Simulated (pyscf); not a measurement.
HO–W(F)(F)(F)(F)–F + hydrogen fluoride (HF) → HO–W(F)(F)(F)(F)–F + hydrogen fluoride (HF) (four-centre exchange; singlet surface; F–W, F–H broken, F–W, F–H formed). PySCF, gas phase, ωB97X-D3(BJ)/def2-SVP geometries. Energies in kcal/mol from the separated reactants.

| level | barrier | reaction energy |
|---|---|---|
| PBE/def2-TZVP | (withheld) | 0.0 |
| B3LYP-D3(BJ)/def2-TZVP | 15.5 | 0.0 |
| PBE0-D3(BJ)/def2-TZVP | (withheld) | 0.0 |
| M06-2X/def2-TZVP | 12.1 | 0.0 |
| ωB97M-D3(BJ)/def2-TZVP | 15.1 | 0.0 |
| HF/def2-TZVP | 30.4 | 0.0 |

Question: Some entries are withheld; supply them.

Answer: 
- PBE/def2-TZVP, barrier: 12.4
- PBE0-D3(BJ)/def2-TZVP, barrier: 13.6

The functionals in the table span 3.4 kcal/mol in this barrier, from M06-2X to B3LYP-D3(BJ). On the product side the descent ends in a complex (not fully relaxed), 4.7 kcal/mol under the separated species and 20.5 kcal/mol under the saddle at ωB97X-D3(BJ)/def2-TZVP. This is the saddle that the search found; another between the same sides may lie lower. Elements past Kr carry the def2 core potentials, without spin-orbit coupling.
